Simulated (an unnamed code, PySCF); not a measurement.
System: sum formula H2PO2 (charge 0, doublet). It need not be the lowest isomer of its formula. SMILES: O[P]O
Coordinates optimised at B3LYP-D3(BJ)/def2-TZVP (unnamed code):
```
P
O 1 1.6322
H 2 0.9675 1 113.79
O 1 1.6617 2 97.67 3 -33.44
H 4 0.9647 1 112.20 2 160.35
```
Charge 0, spin multiplicity 2.


Property: enthalpy of formation at 298 K (from the atomisation energy, B3LYP-D3(BJ)/def2-TZVP harmonic zero-point and thermal terms from PySCF, and the atoms' enthalpies of formation in the G2/97 table; no spin-orbit terms, and no core term in the frozen-core levels), in eV. Valence correlation only, unless marked. Open shells are spin-unrestricted. Spin-orbit coupling is left out. No relativistic terms. The coupled-cluster limit lacks core correlation, which all-electron functionals hold. CBS(X,Y): correlation extrapolated as X^-3; Hartree-Fock from the larger set. [CCSD(T)-MP2]/basis is that difference in the basis named.

| level | program | enthalpy of formation at 298 K (eV) |
|---|---|---|
| HF-D4/def2-TZVPD | PySCF + dftd4 | 2.65 |

Question: What does RI-MP2/CBS(cc-pV(T+d)Z,cc-pV(Q+d)Z)+[CCSD(T)-MP2]/cc-pV(T+d)Z (unnamed code) give?

Answer: -3.87 eV, so HF-D4/def2-TZVPD differs from it by 6.52 eV.
